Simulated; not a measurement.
Molecular dynamics of CH$_{5}$B

input.yaml

```yaml
crystal:
  periodic: [false, false, false]
  atoms:
    - { symbol: B, position_ang: [-0.00018, -0.019509, 0.02902] }
    - { symbol: C, position_ang: [-0.012509, -0.081452, 1.567413] }
    - { symbol: H, position_ang: [-0.969502, -0.375926, 2.032196] }
    - { symbol: H, position_ang: [0.832089, -0.615254, 2.036624] }
    - { symbol: H, position_ang: [0.129115, 0.994849, 1.83861] }
    - { symbol: H, position_ang: [1.039746, -0.090831, -0.588728] }
    - { symbol: H, position_ang: [-1.018758, 0.188123, -0.593636] }
basis:
  gaussian: { orbitals: "6-31G*" }
hamiltonian:
  xc: lda
md:
  timestep: 4.0
  n_steps: 40
  ensemble: nvt_langevin
  temperature: 400.0
  initial_velocities: maxwell_boltzmann
  seed: 720993
  friction: 0.05
```

Run as:

```bash
$ dft run input.yaml --threads 1 --pin off --max-ram 2048MiB --backend cpu --events-out ev --progress --plain --runs-dir out
```

It starts from a relaxed structure.

Output, in part (step lines, the closing report, with atoms numbered from 0):

```
md step     0: t =     0.00 fs  T =   342.9 K  F+E_penalty+E_count = -1774.79519162 eV  E_kin = 0.310224 eV  (22 SCF iters)
md step     1: t =     4.00 fs  T =   392.8 K  F+E_penalty+E_count = -1774.54904835 eV  E_kin = 0.355446 eV  (25 SCF iters)
md step     2: t =     8.00 fs  T =   676.8 K  F+E_penalty+E_count = -1773.35012592 eV  E_kin = 0.612341 eV  (31 SCF iters)
md step     3: t =    12.00 fs  T =   833.7 K  F+E_penalty+E_count = -1771.63556019 eV  E_kin = 0.754343 eV  (31 SCF iters)
md step     4: t =    16.00 fs  T =  4461.7 K  F+E_penalty+E_count = -1771.00847285 eV  E_kin = 4.037063 eV  (32 SCF iters)
md step     5: t =    20.00 fs  T = 15577.4 K  F+E_penalty+E_count = -1767.22705535 eV  E_kin = 14.094742 eV  (31 SCF iters)
md step     6: t =    24.00 fs  T = 24047.1 K  F+E_penalty+E_count = -1761.71688143 eV  E_kin = 21.758324 eV  (49 SCF iters)
md step     7: t =    28.00 fs  T = 15232.3 K  F+E_penalty+E_count = -1760.92489845 eV  E_kin = 13.782517 eV  (46 SCF iters)
md step     8: t =    32.00 fs  T = 11475.2 K  F+E_penalty+E_count = -1760.46249877 eV  E_kin = 10.382977 eV  (40 SCF iters)
md step     9: t =    36.00 fs  T = 39654.4 K  F+E_penalty+E_count = -1756.08420499 eV  E_kin = 35.880073 eV  (40 SCF iters)
md step    10: t =    40.00 fs  T = 116694.9 K  F+E_penalty+E_count = -1746.21352010 eV  E_kin = 105.587889 eV  (2882 SCF iters)
md step    11: t =    44.00 fs  T = 100755.4 K  F+E_penalty+E_count = -1749.88150457 eV  E_kin = 91.165471 eV  (575 SCF iters)
md step    12: t =    48.00 fs  T = 65062.4 K  F+E_penalty+E_count = -1745.92081546 eV  E_kin = 58.869781 eV  (2759 SCF iters)
md step    13: t =    52.00 fs  T = 43311.2 K  F+E_penalty+E_count = -1746.09586164 eV  E_kin = 39.188830 eV  (318 SCF iters)
md step    14: t =    56.00 fs  T = 64596.9 K  F+E_penalty+E_count = -1739.88722863 eV  E_kin = 58.448562 eV  (235 SCF iters)
md step    15: t =    60.00 fs  T = 139285.6 K  F+E_penalty+E_count = -1740.69820670 eV  E_kin = 126.028431 eV  (5201 SCF iters)
md step    16: t =    64.00 fs  T = 92789.7 K  F+E_penalty+E_count = -1740.62649217 eV  E_kin = 83.958018 eV  (2375 SCF iters)
md step    17: t =    68.00 fs  T = 63243.9 K  F+E_penalty+E_count = -1740.59088141 eV  E_kin = 57.224305 eV  (3365 SCF iters)
md step    18: t =    72.00 fs  T = 42073.7 K  F+E_penalty+E_count = -1740.56949098 eV  E_kin = 38.069134 eV  (1670 SCF iters)
md step    19: t =    76.00 fs  T = 27727.7 K  F+E_penalty+E_count = -1740.55421156 eV  E_kin = 25.088590 eV  (1875 SCF iters)
md step    20: t =    80.00 fs  T = 19036.9 K  F+E_penalty+E_count = -1740.54194231 eV  E_kin = 17.224924 eV  (1754 SCF iters)
md step    21: t =    84.00 fs  T = 13601.0 K  F+E_penalty+E_count = -1740.53276978 eV  E_kin = 12.306486 eV  (2270 SCF iters)
md step    22: t =    88.00 fs  T =  9213.8 K  F+E_penalty+E_count = -1740.53480497 eV  E_kin = 8.336793 eV  (1887 SCF iters)
md step    23: t =    92.00 fs  T =  5604.1 K  F+E_penalty+E_count = -1740.54390616 eV  E_kin = 5.070728 eV  (3106 SCF iters)
md step    24: t =    96.00 fs  T =  4172.1 K  F+E_penalty+E_count = -1740.55361140 eV  E_kin = 3.774973 eV  (682 SCF iters)
md step    25: t =   100.00 fs  T =  2897.8 K  F+E_penalty+E_count = -1740.56862629 eV  E_kin = 2.622028 eV  (674 SCF iters)
md step    26: t =   104.00 fs  T =  1995.8 K  F+E_penalty+E_count = -1740.59540803 eV  E_kin = 1.805861 eV  (539 SCF iters)
md step    27: t =   108.00 fs  T =  1629.9 K  F+E_penalty+E_count = -1740.63363464 eV  E_kin = 1.474781 eV  (545 SCF iters)
md step    28: t =   112.00 fs  T =  1243.3 K  F+E_penalty+E_count = -1740.68870408 eV  E_kin = 1.124980 eV  (490 SCF iters)
md step    29: t =   116.00 fs  T =  1252.9 K  F+E_penalty+E_count = -1740.78731065 eV  E_kin = 1.133621 eV  (392 SCF iters)
md step    30: t =   120.00 fs  T =  1086.1 K  F+E_penalty+E_count = -1740.93405729 eV  E_kin = 0.982755 eV  (372 SCF iters)
md step    31: t =   124.00 fs  T =  1028.3 K  F+E_penalty+E_count = -1741.15669800 eV  E_kin = 0.930439 eV  (195 SCF iters)
md step    32: t =   128.00 fs  T =   984.9 K  F+E_penalty+E_count = -1741.53689981 eV  E_kin = 0.891172 eV  (392 SCF iters)
md step    33: t =   132.00 fs  T =  1613.7 K  F+E_penalty+E_count = -1742.23575472 eV  E_kin = 1.460132 eV  (134 SCF iters)
md step    34: t =   136.00 fs  T =  2071.1 K  F+E_penalty+E_count = -1743.57857145 eV  E_kin = 1.873938 eV  (231 SCF iters)
md step    35: t =   140.00 fs  T =  2055.1 K  F+E_penalty+E_count = -1745.24224964 eV  E_kin = 1.859518 eV  (276 SCF iters)
md step    36: t =   144.00 fs  T = 20154.7 K  F+E_penalty+E_count = -1740.38731784 eV  E_kin = 18.236418 eV  (348 SCF iters)
md step    37: t =   148.00 fs  T = 55966.5 K  F+E_penalty+E_count = -1741.68792305 eV  E_kin = 50.639583 eV  (398 SCF iters)
md step    38: t =   152.00 fs  T = 36238.3 K  F+E_penalty+E_count = -1740.46624547 eV  E_kin = 32.789107 eV  (1867 SCF iters)
md step    39: t =   156.00 fs  T = 25210.9 K  F+E_penalty+E_count = -1740.42389291 eV  E_kin = 22.811290 eV  (1566 SCF iters)
md step    40: t =   160.00 fs  T = 18207.7 K  F+E_penalty+E_count = -1740.41533880 eV  E_kin = 16.474659 eV  (3864 SCF iters)
Total energy: -1740.41543644 eV, -63.9590875933 hartree
Atom 0 at    -0.883373    -1.033903    -1.283081 Å, force     0.020970     0.009987     0.034735 eV/Å
Atom 1 at     2.142815     0.412334     3.181481 Å, force    -0.023178    -0.011159    -0.034139 eV/Å
Atom 2 at   -10.459761    -7.805340     7.199046 Å, force     0.000558     0.000265    -0.000226 eV/Å
Atom 3 at     9.986954    -2.333960     8.448938 Å, force    -0.000633     0.000146    -0.000638 eV/Å
Atom 4 at   -28.590964     9.016414    21.912065 Å, force     0.000023     0.000011    -0.000016 eV/Å
Atom 5 at    15.801070    -0.827085   -28.686175 Å, force    -0.000048     0.000004     0.000082 eV/Å
Atom 6 at   -10.045577    -3.434001    -3.469753 Å, force     0.002308     0.000746     0.000201 eV/Å
Dipole moment:     0.991109     0.136866    -0.545290 e Å
```

The run went to its last step. The temperature shot up to 140000 K, far beyond the bath's, so the integration failed: the time step of 4 fs is too long for the fastest motions that this run met, and the later frames carry no physical meaning.

Parted: B1–C2 1.54 → 5.58 Å, B1–H6 1.21 → 32.08 Å, B1–H7 1.21 → 9.72 Å, C2–H3 1.10 → 15.57 Å, C2–H4 1.10 → 9.84 Å, C2–H5 1.12 → 37.01 Å. It ends as B + C + H + H + H + H + H. Pairs count as bonded within 1.25 times the sum of covalent radii (0.12 Å more for H–H).

Last frame:

```xyz
7
Properties=species:S:1:pos:R:3
B -0.883 -1.034 -1.283
C 2.143 0.412 3.182
H -10.460 -7.805 7.199
H 9.987 -2.334 8.449
H -28.591 9.016 21.912
H 15.801 -0.827 -28.686
H -10.046 -3.434 -3.470
```

The run took 5.1 min on 1 thread of Arm Neoverse V1, on a shared host, peak memory 0.082 GiB.
